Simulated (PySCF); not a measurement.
benzene (C₆H₆), SMILES c1ccccc1. Atoms are numbered in the order given.

```xyz
12

C     -1.3993     0.0000     0.0000
C     -0.6997    -1.2119     0.0000
C      0.6997    -1.2119     0.0000
C      1.3993     0.0000     0.0000
C      0.6997     1.2119     0.0000
C     -0.6997     1.2119     0.0000
H     -2.4921     0.0000     0.0000
H     -1.2461    -2.1582     0.0000
H      1.2461    -2.1582     0.0000
H      2.4921     0.0000     0.0000
H      1.2461     2.1582     0.0000
H     -1.2461     2.1582     0.0000
```

Coordinates come from a TPSSh-D3(BJ)/def2-SVP optimisation.

Level of theory: PBE0/def2-TZVP (PySCF).

ESP charges are fitted to the potential on shells at 1.4 to 2.0 van der Waals radii. All six carbons are equivalent by symmetry (D6h), as are all six hydrogens; the differences among their ESP charges are a numerical artefact of the fit. Atomic charges (e):

| atom | Löwdin | IAO | meta-Löwdin | ESP fit | Mulliken |
|---|---|---|---|---|---|
| C1 | -0.15 | -0.15 | -0.12 | -0.12 | ? |
| C2 | -0.15 | -0.15 | -0.12 | -0.15 | ? |
| C3 | -0.15 | -0.15 | -0.12 | -0.15 | ? |
| C4 | -0.15 | -0.15 | -0.12 | -0.12 | ? |
| C5 | -0.15 | -0.15 | -0.12 | -0.15 | ? |
| C6 | -0.15 | -0.15 | -0.12 | -0.15 | ? |
| H7 | 0.15 | 0.15 | 0.12 | 0.13 | ? |
| H8 | 0.15 | 0.15 | 0.12 | 0.14 | ? |
| H9 | 0.15 | 0.15 | 0.12 | 0.14 | ? |
| H10 | 0.15 | 0.15 | 0.12 | 0.13 | ? |
| H11 | 0.15 | 0.15 | 0.12 | 0.14 | ? |
| H12 | 0.15 | 0.15 | 0.12 | 0.14 | ? |

Q: What belongs in the gaps? (An estimate is asked for; the answer gives what the named calculation found.)

A: 
- C1, Mulliken: -0.12
- C2, Mulliken: -0.12
- C3, Mulliken: -0.12
- C4, Mulliken: -0.12
- C5, Mulliken: -0.12
- C6, Mulliken: -0.12
- H7, Mulliken: 0.12
- H8, Mulliken: 0.12
- H9, Mulliken: 0.12
- H10, Mulliken: 0.12
- H11, Mulliken: 0.12
- H12, Mulliken: 0.12

Computed Mayer and Wiberg (Löwdin basis) orders of the bonds:
```
bond    Mayer  Wiberg
------  -----  ------
C1–C2    1.43    1.58
C2–C3    1.43    1.58
C3–C4    1.43    1.58
C4–C5    1.43    1.58
C1–C6    1.43    1.58
C5–C6    1.43    1.58
C1–H7    0.96    0.83
C2–H8    0.96    0.83
C3–H9    0.96    0.83
C4–H10   0.96    0.83
C5–H11   0.96    0.83
C6–H12   0.96    0.83
```
